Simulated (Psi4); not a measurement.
# C3HN (SMILES C#CC#N) at B3LYP/pcseg-2 (sweep point 10)

Aim: the vertical electron affinity of C3HN at B3LYP/pcseg-2 (sweep point 10), from 2 runs. 

Program for the calculation: Psi4 1.11.

## Step 1: The structure to begin with

C3HN has 5 atoms, charge 0, and is taken as a singlet. As SMILES, `C#CC#N`. Geometry: relaxed at PBE0-D4/def2-TZVP.

Bond lengths: C1–C2 1.201 Å, C2–C3 1.369 Å, C3–N4 1.154 Å, C1–H5 1.066 Å. Angles: C1–C2–C3 180.0°, C2–C3–N4 180.0°, C2–C1–H5 179.9°.

## Step 2: A single-point energy at B3LYP/pcseg-2 (sweep point 10)

File calc.py:

```python
import psi4

psi4.set_memory('1600 MB')
psi4.set_num_threads(1)
psi4.set_output_file('run.log', False)

m = psi4.geometry("""
0 1
C     -0.137800     1.253000     0.148800
C     -0.000300     0.068900     0.002100
C      0.157500    -1.280600    -0.165000
N      0.291100    -2.418400    -0.305600
H     -0.260600     2.303500     0.278300
units angstrom
symmetry c1
""")

psi4.set_options({
    'basis': 'pcseg-2',
    'reference': 'rks',
    'puream': True,
    'scf_type': 'pk',
    'dft_radial_points': 99,
    'dft_spherical_points': 590,
})

e, wfn = psi4.energy('b3lyp', molecule=m, return_wfn=True)
print(f'b3lyp energy: {e:.10f} Eh')
```

Run with:

```bash
$ python calc.py
```

run.log, shortened:

```text
[...]
  Running in c1 symmetry.
[...]
  Nuclear repulsion =   77.250015080974137
[...]
  Multiplicity = 1
[...]
  Nalpha       = 13
  Nbeta        = 13
[...]
    Number of basis functions: 134
[...]
   @RKS iter   1:  -169.39313871503458   -5.94053e-01   5.37886e-03 DIIS/ADIIS
[...]
   @RKS iter   9:  -169.64266419973686   -2.93166e-08   1.54270e-07 DIIS
[...]
    Orbital Energies [Eh]
    ---------------------
    Doubly Occupied:
       1A    -14.348095     2A    -10.247254     3A    -10.240144
       4A    -10.236393     5A     -0.941136     6A     -0.821787
       7A     -0.691863     8A     -0.569730     9A     -0.415179
      10A     -0.415179    11A     -0.397460    12A     -0.324012
      13A     -0.324012
[...]
  @RKS Final Energy:  -169.64266419973686
   => Energetics <=
    Nuclear Repulsion Energy =             77.2500150809741370
    One-Electron Energy =                -380.1950389227780533
    Two-Electron Energy =                 152.2594551703616332
    DFT Exchange-Correlation Energy =     -18.9570955282945839
    Empirical Dispersion Energy =           0.0000000000000000
    VV10 Nonlocal Energy =                  0.0000000000000000
    Total Energy =                       -169.6426641997368563
[...]
 Multipole Moments:
 ------------------------------------------------------------------------------------
     Multipole            Electronic (a.u.)      Nuclear  (a.u.)        Total (a.u.)
 ------------------------------------------------------------------------------------
 L = 1.  Multiply by 2.5417464519 to convert [e a0] to [Debye]
 Dipole X            :          0.1422519           -0.3192847           -0.1770328
 Dipole Y            :         -1.2227048            2.7353105            1.5126057
 Dipole Z            :         -0.1512389            0.3381480            0.1869091
 Magnitude           :                                                    1.5343571
[...]
```

The script printed:

```text
b3lyp energy: -169.6426641997 Eh
```

It took 23 s on 1 thread of Intel Xeon Platinum 8488C (Sapphire Rapids), shared host; peak memory 0.95 GiB.

## Step 3: The doublet anion, same level

File c3hn.py:

```python
import psi4

psi4.set_memory('1600 MB')
psi4.set_num_threads(1)
psi4.set_output_file('output.dat', False)

molecule = psi4.geometry("""
-1 2
C     -0.137800     1.253000     0.148800
C     -0.000300     0.068900     0.002100
C      0.157500    -1.280600    -0.165000
N      0.291100    -2.418400    -0.305600
H     -0.260600     2.303500     0.278300
symmetry c1
""")

psi4.set_options({
    'basis': 'pcseg-2',
    'reference': 'uks',
    'puream': True,
    'scf_type': 'pk',
    'dft_radial_points': 99,
    'dft_spherical_points': 590,
    'maxiter': 150,
})

energy_value = psi4.energy("b3lyp", molecule=molecule)
print(f'b3lyp energy: {energy_value:.10f} Eh')
```

Run with:

```bash
$ python c3hn.py
```

output.dat, shortened:

```text
[...]
  Running in c1 symmetry.
[...]
  Nuclear repulsion =   77.250015080974137
[...]
  Multiplicity = 2
[...]
  Nalpha       = 14
  Nbeta        = 13
[...]
    Number of basis functions: 134
[...]
   @UKS iter   1:  -169.16331461284585   -3.64229e-01   6.92367e-03 DIIS/ADIIS
[...]
   @UKS iter  11:  -169.62479189267970   -1.54188e-07   6.70984e-07 DIIS
[...]
   @S^2 Observed:                7.552002290E-01
[...]
    Orbital Energies [Eh]
    ---------------------
    Alpha Occupied:
       1A    -14.081006     2A     -9.989696     3A     -9.978083
       4A     -9.965499     5A     -0.693865     6A     -0.570260
       7A     -0.438858     8A     -0.324072     9A     -0.181757
      10A     -0.171888    11A     -0.164080    12A     -0.094493
      13A     -0.082078    14A      0.103253
    Alpha Virtual:
      15A      0.164636    16A      0.170695    17A      0.243041
      18A      0.285833    19A      0.296333    20A      0.302735
      21A      0.355981    22A      0.358163    23A      0.361486
      24A      0.410806    25A      0.415343    26A      0.418751
[...]
  @UKS Final Energy:  -169.62479189267970
   => Energetics <=
    Nuclear Repulsion Energy =             77.2500150809741370
    One-Electron Energy =                -386.7001765649365552
    Two-Electron Energy =                 159.0220872644223959
    DFT Exchange-Correlation Energy =     -19.1967176731396734
    Empirical Dispersion Energy =           0.0000000000000000
    VV10 Nonlocal Energy =                  0.0000000000000000
    Total Energy =                       -169.6247918926796956
[...]
 Multipole Moments:
 ------------------------------------------------------------------------------------
     Multipole            Electronic (a.u.)      Nuclear  (a.u.)        Total (a.u.)
 ------------------------------------------------------------------------------------
 L = 1.  Multiply by 2.5417464519 to convert [e a0] to [Debye]
 Dipole X            :          0.2324627           -0.3192847           -0.0868220
 Dipole Y            :         -1.9970257            2.7353105            0.7382848
 Dipole Z            :         -0.2471317            0.3381480            0.0910163
 Magnitude           :                                                    0.7489235
[...]
```

The script printed:

```text
b3lyp energy: -169.6247918927 Eh
```

Wall time 37 s (1 thread of Intel Xeon Platinum 8488C (Sapphire Rapids), shared host); peak memory 0.96 GiB.

## Step 4: Results

At B3LYP/pcseg-2 (sweep point 10):

| quantity | value |
| --- | --- |
| singlet C3HN: total energy | -169.64266 Eh |
| singlet C3HN: dipole moment | 3.90 D |
| singlet C3HN: HOMO energy | -8.82 eV |
| singlet C3HN: LUMO energy | -1.88 eV |
| singlet C3HN: HOMO–LUMO gap | 6.94 eV |
| doublet anion: total energy | -169.62479 Eh |
| doublet anion: HOMO energy (highest over α and β) | 2.81 eV |
| doublet anion: LUMO energy (lowest over α and β) | 4.48 eV |
| doublet anion: ⟨S²⟩ | 0.755 |
| vertical electron affinity (to the doublet anion) | -0.486 eV |

What this shows: The anion lies 0.49 eV (11.2 kcal/mol) above the neutral: the electron isn't bound at this level, and such a value depends on the basis. Without diffuse functions anions come out too high. The HOMO (doublet anion) lies at positive energy, 2.81 eV; only total energies tell whether the electron is bound.
